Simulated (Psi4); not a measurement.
# CH3ClSi (SMILES [SiH3][C]Cl) at UN12/DZ (sfX2C, density fitting, Cartesian functions)

What is the vertical ionisation energy of CH3ClSi at UN12/DZ (sfX2C, density fitting, Cartesian functions)? 

The calculation is run with Psi4 1.11.

5 further runs of the same task are left out: 1 that didn't finish, 4 set aside as unsound or not needed.

### 1 The system as given

CH3ClSi: 6 atoms, total charge 0, spin state triplet. As SMILES, `[SiH3][C]Cl`. Geometry: relaxed at GFN2-xTB.

Bond lengths: Si1–C2 1.839 Å, C2–Cl3 1.634 Å, Si1–H4 1.470 Å, Si1–H5 1.458 Å, Si1–H6 1.470 Å. Angles: Si1–C2–Cl3 135.3°, C2–Si1–H4 111.5°, C2–Si1–H5 104.3°, C2–Si1–H6 111.5°, H4–Si1–H5 110.9°, H4–Si1–H6 107.8°, H5–Si1–H6 111.0°.

### 2 The charge distribution at UN12/DZ (sfX2C, density fitting, Cartesian functions)

File job.dat:

```
memory 1600 MB

molecule {
  0 3
  Si
  C 1 1.839476
  Cl 2 1.634051 1 135.32242
  H 1 1.470058 2 111.49223 3 60.65355
  H 1 1.458446 4 110.93715 2 -115.72951
  H 1 1.470197 5 110.96952 4 119.76721
  symmetry c1
  no_reorient
  no_com
}

set {
  basis        DZ
  reference    uks
  scf_type     df
  relativistic x2c
}

E, wfn = energy("n12", return_wfn=True)
oeprop(wfn, "QUADRUPOLE", "MAYER_INDICES")
print_variables()
```

Run with:

```
$ psi4 job.dat job.out -n 1
```

job.out (excerpt; [...] marks lines left out):

```text
[...]
  Running in c1 symmetry.
[...]
  Nuclear repulsion =  122.645181701107759
[...]
  Multiplicity = 3
[...]
  Nalpha       = 21
  Nbeta        = 19
[...]
    Number of basis functions: 52
[...]
    WARNING: The X2C and Dirac Hamiltonians have substatially different eigenvalues!
             This is probably caused by the recontraction of the basis set.
[...]
   @DF-UKS iter   1:  -790.91740660162532    1.22140e-02   1.34087e-02 DIIS/ADIIS
[...]
   @DF-UKS iter   9:  -791.17767948327605   -1.17302e-07   7.30952e-07 DIIS
[...]
   @S^2 Observed:                2.009841945E+00
[...]
    Orbital Energies [Eh]
    ---------------------
    Alpha Occupied:
       1A   -100.918732     2A    -65.533311     3A    -10.022094
       4A     -9.301132     5A     -7.194092     6A     -7.183517
       7A     -7.183358     8A     -5.131886     9A     -3.605584
      10A     -3.604176    11A     -3.604114    12A     -0.850271
      13A     -0.581603    14A     -0.485898    15A     -0.379894
      16A     -0.361334    17A     -0.360555    18A     -0.320937
      19A     -0.318054    20A     -0.196841    21A     -0.172776
    Alpha Virtual:
      22A      0.003077    23A      0.041212    24A      0.077314
      25A      0.088151    26A      0.122751    27A      0.239908
[...]
  @DF-UKS Final Energy:  -791.17767948327605
   => Energetics <=
    Nuclear Repulsion Energy =            122.6451817011077594
    One-Electron Energy =               -1336.2517644164468038
    Two-Electron Energy =                 478.2716122631662756
    DFT Exchange-Correlation Energy =     -55.8427090311032686
    Empirical Dispersion Energy =           0.0000000000000000
    VV10 Nonlocal Energy =                  0.0000000000000000
    Total Energy =                       -791.1776794832760515
[...]
 Multipole Moments:
 ------------------------------------------------------------------------------------
     Multipole            Electronic (a.u.)      Nuclear  (a.u.)        Total (a.u.)
 ------------------------------------------------------------------------------------
 L = 1.  Multiply by 2.5417464519 to convert [e a0] to [Debye]
 Dipole X            :         -0.0006350            0.0005796           -0.0000555
 Dipole Y            :         -2.2466492            2.0907288           -0.1559204
 Dipole Z            :          6.7822778           -7.1838790           -0.4016011
 Magnitude           :                                                    0.4308070
 L = 2.  Multiply by 1.3450342976 to convert [e a0^2] to [Debye ang]
 Quadrupole XX       :        -34.7909559           10.0728252          -24.7181307
 Quadrupole XY       :         -0.0000185            0.0005081            0.0004896
[...]
```

Run time: 10 s. Hardware: 1 thread of AMD EPYC 7R43 (Zen 3), shared host; peak memory 0.34 GiB.

### 3 The doublet cation

File input.inp:

```
memory 1600 mb

molecule {
  1 2
  Si    -0.109980     0.539700    -0.228010
  C     -0.339680    -1.137040     0.492720
  Cl     0.654920    -2.337310     0.982870
  H      0.597870     0.480370    -1.515060
  H     -1.467010     1.044810    -0.402360
  H      0.663870     1.409470     0.669840
  symmetry c1
  no_reorient
  no_com
}

set {
  basis DZ
  reference uks
  scf_type df
  relativistic x2c
}

E, wfn = energy('n12', return_wfn=True)
oeprop(wfn, 'QUADRUPOLE', 'MAYER_INDICES', title='N12')
print_variables()
```

Run with:

```
$ psi4 input.inp input.out -n 1
```

input.out (excerpt; [...] marks lines left out):

```text
[...]
  Running in c1 symmetry.
[...]
  Nuclear repulsion =  122.645176864362483
[...]
  Multiplicity = 2
[...]
  Nalpha       = 20
  Nbeta        = 19
[...]
    Number of basis functions: 52
[...]
    WARNING: The X2C and Dirac Hamiltonians have substatially different eigenvalues!
             This is probably caused by the recontraction of the basis set.
[...]
   @DF-UKS iter   1:  -790.72787328430582    2.01747e-01   1.04537e-02 ADIIS/DIIS
[...]
   @DF-UKS iter  10:  -790.87304829471248   -1.19284e-08   4.87775e-07 DIIS
[...]
   @S^2 Observed:                7.602335516E-01
[...]
  @DF-UKS Final Energy:  -790.87304829471248
   => Energetics <=
    Nuclear Repulsion Energy =            122.6451768643624831
    One-Electron Energy =               -1325.8364349141011189
    Two-Electron Energy =                 467.7809168406942035
    DFT Exchange-Correlation Energy =     -55.4627070856679083
    Empirical Dispersion Energy =           0.0000000000000000
    VV10 Nonlocal Energy =                  0.0000000000000000
    Total Energy =                       -790.8730482947124756
[...]
 Multipole Moments:
 ------------------------------------------------------------------------------------
     Multipole            Electronic (a.u.)      Nuclear  (a.u.)        Total (a.u.)
 ------------------------------------------------------------------------------------
 L = 1.  Multiply by 2.5417464519 to convert [e a0] to [Debye]
 Dipole X            :        -13.4218220           13.8905642            0.4687422
 Dipole Y            :         66.8367112          -68.1549758           -1.3182646
 Dipole Z            :        -28.2219682           28.7718173            0.5498491
 Magnitude           :                                                    1.5032880
 L = 2.  Multiply by 1.3450342976 to convert [e a0^2] to [Debye ang]
 Quadrupole XX       :        -60.8153472           39.6515582          -21.1637889
 Quadrupole XY       :         86.5277097          -88.7274608           -2.1997511
[...]
```

Wall time 12 s (1 thread of AMD EPYC 7R43 (Zen 3), shared host); peak memory 0.34 GiB.

### 4 Results

At UN12/DZ (sfX2C, density fitting, Cartesian functions):

| quantity | value |
| --- | --- |
| triplet CH3ClSi: total energy | -791.17768 Eh |
| triplet CH3ClSi: dipole moment | 1.10 D |
| triplet CH3ClSi: HOMO energy (highest over α and β) | -4.70 eV |
| triplet CH3ClSi: LUMO energy (lowest over α and β) | -2.88 eV |
| triplet CH3ClSi: ⟨S²⟩ | 2.010 |
| doublet cation: total energy | -790.87305 Eh |
| doublet cation: HOMO energy (highest over α and β) | -12.63 eV |
| doublet cation: LUMO energy (lowest over α and β) | -11.73 eV |
| doublet cation: ⟨S²⟩ | 0.760 |
| vertical ionisation energy (to the doublet cation) | 8.289 eV |

In words: The vertical ionisation energy comes to 8.29 eV (800 kJ/mol).
